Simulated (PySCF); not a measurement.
Gas-phase reaction: 3 CH3SiH3 + C4H6 (cyclic) = 2 (CH3)3SiH + H2CSiH2

Method: PySCF energies plus ideal-gas RRHO corrections (1 bar). † marks an energy on the PBE0/def2-TZVP geometry and frequencies; other levels use their own. 6-31G* has spherical d functions here. All species are closed-shell singlets. H2CSiH2: computed as isolated molecules; such fragments, hydroxides, amides, oligomers or adducts are transient or little studied in the gas. The harmonic model lacks anharmonicity and excited electronic states, which grow with temperature; levels with a mode under 35 cm⁻¹ are left out. Internal rotation in CH3SiH3, (CH3)3SiH is treated as a harmonic vibration of one conformer, which makes the entropy rough.

```csv
level,"ΔE electronic, kJ","ΔH°(298 K), kJ","ΔS°(298 K), J/K","ΔG°(1800 K), kJ"
BLYP/def2-TZVP†,-185,-161,-120,21
HF/6-31G*,-141,-117,-123,68
PBE0/def2-SVP†,-180,-155,-120,26
r2SCAN/def2-TZVP†,-221,-196,-120,-15
ωB97M-V/def2-TZVP†,-209,-185,-120,-3
```
ΔH° is lowest at r2SCAN/def2-TZVP† and highest at HF/6-31G*. No reference value is set beside these.
